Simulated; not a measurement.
in.yaml

```yaml
crystal:
  periodic: [false, false, false]
  atoms:
    - {symbol: B, position_ang: [0.000000, 0.000000, 1.747860]}
    - {symbol: Ga, position_ang: [0.000000, 0.000000, -0.193124]}
    - {symbol: Ga, position_ang: [0.000000, 0.000000, -4.491124]}
    - {symbol: H, position_ang: [0.000000, 0.000000, 2.936388]}
basis:
  gaussian: {orbitals: cc-pVDZ}
magnetization: {spin_polarized: false, initial_magnetization: 2}
correlation: {method: fic_mrcisd_q, electrons: outside_noble_gas, active_space: {window: {electrons: 4, orbitals: 4}}}
```

```sh
$ dft run in.yaml --threads 1 --pin off --events-out ev --progress --plain --max-ram 2393MiB
```

Log:

```
825 factors; integrals over basis functions are off by at most 9.4e-4 eV
mean field evaluation 1: about -105347.6257 eV, gradient 1.6e1 eV
mean field evaluation 2: about -105347.6446 eV, gradient 1.6e1 eV
mean field evaluation 4: about -105349.2293 eV, gradient 7.3e0 eV
mean field evaluation 8: about -105349.8717 eV, gradient 2.7e0 eV
mean field evaluation 16: about -105350.0190 eV, gradient 2.0e-2 eV
mean field evaluation 32: about -105350.3398 eV, gradient 8.5e-7 eV
mean field evaluation 64: about -105348.0702 eV, gradient 2.6e-6 eV
mean field evaluation 96: about -105348.7074 eV, gradient 3.3e0 eV
mean field evaluation 128: about -105350.3085 eV, gradient 1.4e0 eV
mean field evaluation 160: about -105350.3397 eV, gradient 2.8e-2 eV
...
contracted CI cycle   2: correlation -3.98166646 eV, -0.1463235435 hartree, residual 2.07e0 eV
contracted CI cycle   3: correlation -4.11094428 eV, -0.1510744158 hartree, residual 6.25e-1 eV
contracted CI cycle   4: correlation -4.12352150 eV, -0.1515366201 hartree, residual 2.34e-1 eV
contracted CI cycle   5: correlation -4.12551892 eV, -0.1516100241 hartree, residual 1.01e-1 eV
contracted CI cycle   6: correlation -4.12587448 eV, -0.1516230907 hartree, residual 4.53e-2 eV
contracted CI cycle   7: correlation -4.12593911 eV, -0.1516254657 hartree, residual 2.00e-2 eV
contracted CI cycle   8: correlation -4.12595215 eV, -0.1516259448 hartree, residual 9.35e-3 eV
contracted CI cycle   9: correlation -4.12595476 eV, -0.1516260406 hartree, residual 4.30e-3 eV
contracted CI cycle  10: correlation -4.12595530 eV, -0.1516260606 hartree, residual 1.86e-3 eV
contracted CI cycle  11: correlation -4.12595542 eV, -0.1516260651 hartree, residual 9.77e-4 eV
state -105350.76835236 eV, -3871.5693276338 hartree; corrected -105355.41794827 eV, -3871.7401971318 hartree
state -105350.83660901 eV, -3871.5718360194 hartree; corrected -105355.80887798 eV, -3871.7545635335 hartree
the orbitals are reached from a further start. From the first start the search ends at -105350.76791133 eV, -3871.5693114263 hartree
Total energy: -105355.80887798 eV, -3871.7545635335 hartree
```

Ran on 1 thread of Intel Xeon Platinum 8488C, shared host: 68 s wall, 0.32 GiB peak host memory.
